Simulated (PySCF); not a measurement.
Two species compared at the same levels of theory.

First species: C4H2F3N3.
Z-matrix (Å and degrees, GFN2-xTB geometry), rows numbered from 1:
```
F 
C   1  1.3420
F   2  1.3438  1  106.43
F   2  1.3281  1  107.60  3  -114.73
C   2  1.5146  1  110.96  3   120.87
C   5  1.3901  2  121.33  1   -87.12
C   6  1.3917  5  113.88  2   179.71
N   7  1.3247  6  121.10  5    -0.72
N   8  1.2869  7  120.78  6    -0.17
N   9  1.2865  8  122.46  7     0.80
H   6  1.0783  5  122.71  2    -0.77
H   7  1.0808  6  122.59  5   179.20
```

Second species: oxalyl fluoride, C2F2O2.
SMILES: `O=C(F)C(=O)F`

Levels: CAM-B3LYP/def2-SVPD for dipole moment, HOMO energy, LUMO energy, HOMO–LUMO gap, static isotropic polarisability and electronic spatial extent ⟨r²⟩ about the centre of nuclear charge; TDDFT CAM-B3LYP/def2-SVPD for lowest singlet excitation; TDA CAM-B3LYP/def2-SVPD for lowest triplet excitation (Tamm–Dancoff); GFN2-xTB for rotational constant A and rotational constant C. Geometries: GFN2-xTB. Each structure is a single optimised conformer of the isolated species, non-relativistic unless stated. Electronic properties by PySCF.

The conformers computed, where there is a choice (atom-mapped SMILES and torsion angles):
- `[F:1][C:2]([F:3])([F:4])[c:5]1[cH:6][cH:7][n:8][n:9][n:10]1`: F1–C2–C5–C6 -87°
- `[O:1]=[C:2]([F:3])[C:4](=[O:5])[F:6]`: O1–C2–C4–O5 180°

| property | column X | column Y |
| --- | --- | --- |
| dipole moment | 0.00 D | 4.49 D |
| HOMO energy | -11.52 eV | -9.14 eV |
| LUMO energy | -2.41 eV | -1.53 eV |
| HOMO–LUMO gap | 9.11 eV | 7.61 eV |
| lowest singlet excitation | 4.47 eV | 3.52 eV |
| lowest triplet excitation (Tamm–Dancoff) | 3.89 eV | 2.57 eV |
| static isotropic polarisability | 31.4 au | 65.3 au |
| electronic spatial extent ⟨r²⟩ about the centre of nuclear charge | 474 bohr² | 1275 bohr² |
| rotational constant A | 5.987 GHz | 3.030 GHz |
| rotational constant C | 2.201 GHz | 0.847 GHz |

Problem. Which column belongs to which species?

Solution. Column X is the second species and column Y the first. The first has 12 atoms and 74 electrons, the second 6 and 46.

Problem. How does each property change from the first species to the second?

Solution. dipole moment -4.49 D; HOMO energy -2.38 eV; LUMO energy -0.88 eV; HOMO–LUMO gap +1.50 eV; lowest singlet excitation +0.95 eV; lowest triplet excitation (Tamm–Dancoff) +1.32 eV; static isotropic polarisability -33.9 au; electronic spatial extent ⟨r²⟩ about the centre of nuclear charge -801 bohr²; rotational constant A +2.957 GHz; rotational constant C +1.354 GHz.

On the first: The polarisability is 9.67 Å³ as a volume (1 au = 0.148185 Å³), or 0.88 au for each of the 74 electrons. The 8 singlets span 3.52 to 7.50 eV, and their oscillator strengths add up to 0.04.

On the second: Point group C2h forbids a permanent dipole, so the rigid molecule has no electric-dipole pure rotational spectrum. The vertical singlet–triplet gap S1 − T1 is 0.58 eV (TDDFT singlet less Tamm–Dancoff triplet; S1: HOMO→LUMO, weight 0.97; T1: HOMO→LUMO, weight 0.96).

Of two timed runs behind this (TDDFT CAM-B3LYP/def2-SVPD; inputs of 6 to 12 atoms), the shorter took 10 s of wall time and the longer 60 s, on one thread of Arm Neoverse V1 (where recorded). Some hosts were shared, so the times are rough.
